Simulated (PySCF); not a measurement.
# QCISD(T)/STO-6G run of BH3F− (SMILES [H][B-]([H])([H])F)

Aim: the energy change on altering one bond length of BH3F− at QCISD(T)/STO-6G, from 2 runs. The job is set up through a Python script.

The results are computed with PySCF 2.14.0.

8 further runs of the same task are left out: 8 set aside as unsound or not needed.

### Step 1. The molecule

BH3F−: 5 atoms, total charge -1, spin state singlet. As SMILES, `[H][B-]([H])([H])F`. The shape is that of a GFN2-xTB optimisation.

Bond lengths: B1–F2 1.447 Å, B1–H3 1.227 Å, B1–H4 1.228 Å, B1–H5 1.226 Å. Angles: F2–B1–H3 108.4°, F2–B1–H4 108.4°, F2–B1–H5 108.4°, H3–B1–H4 110.5°, H3–B1–H5 110.6°, H4–B1–H5 110.5°.

### Step 2. The energy at QCISD(T)/STO-6G

File run.py:

```python
from pyscf import gto, scf, cc

system = gto.M(
    atom='''
B   -0.000350   0.000360  -0.057130
F    0.012500  -0.020940   1.389230
H    1.160070   0.011720  -0.454270
H   -0.590550   1.012650  -0.424140
H   -0.581670  -1.003790  -0.453700
''',
    basis='sto-6g',
    max_memory=1860,
    verbose=3,
    charge=-1,
)

myscf = scf.RHF(system)
myscf.conv_tol = 1e-10
myscf.kernel()
if not myscf.converged:
    myscf = myscf.newton().run(myscf.mo_coeff, myscf.mo_occ)

mycc = cc.QCISD(myscf, frozen=2)
mycc.kernel()
e_t = mycc.qcisd_t()
e_final = mycc.e_tot + e_t
print('E = %.10f Eh' % e_final)
```

Command:

```
$ OMP_NUM_THREADS=1 python run.py
```

Standard output:

```text
converged SCF energy = -125.235999913
E(QCISD) = -125.3113386354371  E_corr = -0.07533872243739953
QCISD(T) correction = -0.000849842190700849
E = -125.3121884776 Eh
```

It took 1 s on 1 thread of Arm Neoverse N1, shared host; peak memory 0.1 GiB.

### Step 3. The distorted shape at the same level

File calc.py:

```python
from pyscf import gto, scf, cc

mol = gto.M(
    atom=[
    ('B', (-0.002920, 0.004620, -0.346413)),
    ('F', (0.012500, -0.020940, 1.389230)),
    ('H', (1.157500, 0.015980, -0.743553)),
    ('H', (-0.593120, 1.016910, -0.713423)),
    ('H', (-0.584240, -0.999530, -0.742983)),
],
    charge=-1,
    spin=0,
    max_memory=1860,
    basis='sto-6g',
    verbose=3,
)

mf = scf.RHF(mol)
mf.conv_tol = 1e-10
mf.kernel()
if not mf.converged:
    mf = mf.newton().run(mf.mo_coeff, mf.mo_occ)

mycc = cc.QCISD(mf, frozen=2)
mycc.kernel()
e_t = mycc.qcisd_t()
e_tot = mycc.e_tot + e_t
print('E = %.10f Eh' % e_tot)
```

Command:

```
$ OMP_NUM_THREADS=1 python calc.py
```

Standard output:

```text
converged SCF energy = -125.185491038311
E(QCISD) = -125.2736072012488  E_corr = -0.08811616293821858
QCISD(T) correction = -0.000801644747718438
E = -125.2744088460 Eh
```

Wall time 1.1 s (1 thread of Arm Neoverse N1, shared host); peak memory 0.1 GiB.

### Step 4. Results

Level: QCISD(T)/STO-6G, 2 core orbitals frozen.

| quantity | value |
| --- | --- |
| first shape: total energy | -125.31219 Eh |
| first shape: HOMO energy (Hartree–Fock orbitals) | -1.05 eV |
| first shape: LUMO energy (Hartree–Fock orbitals) | 26.32 eV |
| first shape: HOMO–LUMO gap (to an unbound level, set by the basis) | 27.37 eV |
| first shape: correlation energy (2 core orbitals frozen) | -76.2 mEh |
| first shape: (T) correction | -0.85 mEh |
| first shape: T1 diagnostic | 0.007 |
| distorted shape: total energy | -125.27441 Eh |
| distorted shape: HOMO energy (Hartree–Fock orbitals) | -1.41 eV |
| distorted shape: LUMO energy (Hartree–Fock orbitals) | 21.31 eV |
| distorted shape: HOMO–LUMO gap (to an unbound level, set by the basis) | 22.72 eV |
| distorted shape: correlation energy (2 core orbitals frozen) | -88.9 mEh |
| distorted shape: (T) correction | -0.80 mEh |
| distorted shape: T1 diagnostic | 0.012 |
| energy change with the B1–F2 bond stretched from 1.447 to 1.736 Å | 1.028 eV |

In words: With the B1–F2 bond stretched from 1.447 to 1.736 Å the energy rises by 1.03 eV (24 kcal/mol). The first shape isn't relaxed at this level, so the change isn't measured from a minimum. The minimal basis adds a large error of its own. The triples (first shape) make up 1.1 % of the correlation energy. The triples (distorted shape) make up 0.9 % of the correlation energy.
